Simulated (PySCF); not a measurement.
**What binds to ammonia, and how strongly**

Gas-phase complexes of ammonia, each in one structure from a short search with a few starts, optimised by PBE0-D3(BJ)/def2-SVPD or PBE0-D3(BJ)/def2-TZVPD; other ways of binding may lie lower. Energies in kcal/mol, wB97M-D3(BJ)/def2-TZVPD, counterpoise-corrected (PySCF): interaction is complex less parts frozen as they stand in it, binding adds what it costs to deform them. Contacts are written partner···ammonia; electrostatic, Pauli and orbital are terms of the uncorrected same energy, whose rest is dispersion or correlation.

2 other partners are left out, for which the search missed the form known or expected to bind best.

Frequency runs check only 5 of the 6 structures; an imaginary mode is left, so that the point isn't a minimum, in the complex with hydrogen sulfide (16i cm⁻¹). 1 further partner within 0.25 kcal/mol of a listed one is not ranked.

(1) Order these partners of ammonia by binding energy, strongest first: carbonyl fluoride, ethylene, cyanamide, Ca2+, hydrogen sulfide, K+.

Results:

(1) Ca2+ (-65.9), K+ (-19.4), cyanamide (-8.2), carbonyl fluoride (-4.9), hydrogen sulfide (-3.3), ethylene (-1.3).
| partner | contact | distance (Å) | binding | interaction | electrostatic | Pauli | orbital |
| --- | --- | --- | --- | --- | --- | --- | --- |
| Ca2+ | Ca···N | 2.36 | -65.9 | -66.3 | -64.8 | 34.6 | -34.8 |
| K+ | K···N | 2.76 | -19.4 | -19.6 | -23.2 | 9.7 | -5.7 |
| cyanamide | H···N | 1.90 | -8.2 | -8.8 | -15.4 | 14.5 | -7.1 |
| carbonyl fluoride | C···N | 2.62 | -4.9 | -5.5 | -12.8 | 12.1 | -3.8 |
| hydrogen sulfide | H···N | 2.12 | -3.3 | -3.4 | -8.0 | 9.3 | -4.1 |
| ethylene | H···N | 2.50 | -1.3 | -1.3 | -2.5 | 2.6 | -0.9 |

Multiply charged ions in the gas phase bind far more strongly than in solution.

Run times: 12 timed runs behind this (inputs of 5 to 10 atoms) needed 6.3 s to 4.9 min of wall time each (median 37 s), on one thread of various AMD EPYC and Arm Neoverse processors. The hosts were shared with other jobs.
